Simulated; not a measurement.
The first iterations of a band of BH6N (8 atoms, charge 0, multiplicity 1).

These are results of an electronic-structure code, RKS PBE0-D4/def2-SVP, not measurements.

```
movable images  : 7
climbing image  : yes
spring          : 5.0 eV/Å²
optimiser       : quadratic models (default)
start path      : through a guess of the saddle point
force threshold : 0.03 eV/Å
iteration limit : 60
end points      : relaxed
```

Image 0:

```xyz
8
Properties=species:S:1:pos:R:3
B -0.207 -0.791 -0.164
H 0.403 -1.083 -1.184
H -1.422 -0.786 -0.314
H 0.155 -1.432 0.814
H 1.205 0.857 0.299
N 0.199 0.760 0.157
H -0.067 1.378 -0.610
H -0.266 1.096 1.001
```

Image 8:

```xyz
8
Properties=species:S:1:pos:R:3
B -1.048 -0.673 0.523
H 2.522 0.250 -1.551
H -1.886 -0.998 -0.286
H -0.752 -1.384 1.456
H 1.873 0.173 -1.160
N -0.403 0.549 0.375
H -0.607 1.197 -0.376
H 0.301 0.887 1.019
```

| iteration | highest image above the first end (eV) | largest band force component (eV/Å) |
| --- | --- | --- |
| 1 | 2.564 | 7.372 |
| 2 | 2.114 | 3.628 |
| 3 | 1.458 | 11.432 |

Problem. Does the band converge within its limit, and where does its top end?

Solution. It converged. It ended after 10 iterations with the highest image 1.611 eV above the first end. Neighbouring images differ by up to 1.2 eV, so the band resolves the path poorly. A vibrational analysis at the climbing image gives one clearly imaginary mode, 1290i cm⁻¹: a first-order saddle point. The orbitals stay closed-shell, which can raise the energy where a bond breaks towards radicals; this wasn't checked here.

The run took 69 s on 1 thread of Arm Neoverse V2, on a shared host, peak memory 0.1 GiB.
